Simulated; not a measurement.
Job for the program: R-PBE0/def2-TZVPPD on CH4 (SMILES C). Files ending in .json are basis or fitting sets from the Basis Set Exchange.

Input:
```yaml
crystal:
  periodic: [false, false, false]
  atoms:
    - {symbol: C, position_ang: [-0.00797226, -0.05672570, 0.16889335]}
    - {symbol: H, position_ang: [-0.85349760, 0.21771153, 0.79809041]}
    - {symbol: H, position_ang: [-0.21597898, 0.22549257, -0.86207773]}
    - {symbol: H, position_ang: [0.88816304, 0.45909676, 0.51155769]}
    - {symbol: H, position_ang: [0.15033183, -1.13339962, 0.22228686]}
basis:
  gaussian:
    orbitals: def2-TZVPPD.json
hamiltonian:
  xc: {name: PBE0}
scf: {lower_state_search: off}
```

It printed:

```
WARN dft: RAYON_NUM_THREADS=1 ignored (pool sized by the plan → 1); use --threads N
Functional definition: PBE0
these checks for a lower state are left out or cut short: stability, starts, cluster_reference, orbital_swaps, neighbouring_geometries, increment
integrals: 0.01 GiB planned
410 factors; their error is unknown
mean field: 0.21 GiB planned
mean field evaluation 1: about -1096.8709 eV, gradient 4.5e1 eV
mean field evaluation 2: about -1096.1845 eV, gradient 4.5e1 eV
mean field evaluation 4: about -1101.4043 eV, gradient 4.6e-2 eV
mean field evaluation 8: about -1101.3927 eV, gradient 2.3e-3 eV
mean field -1101.39271301 eV, -40.4754356522 hartree, gradient 4.3e-6 eV, S^2 0.000000; 0 other end points of the search recorded, 0 dependent functions left out
reference -1101.39273415 eV, -40.4754364294 hartree; 5, 5 occupied and 100, 100 virtual orbitals, 410 factors
Total energy: -1101.39273415 eV, -40.4754364294 hartree
Checks for a lower state left out: stability, starts, cluster_reference, orbital_swaps, neighbouring_geometries, increment
```

Self-consistency was reached.

Cost: around 0.5 core-seconds (rough).
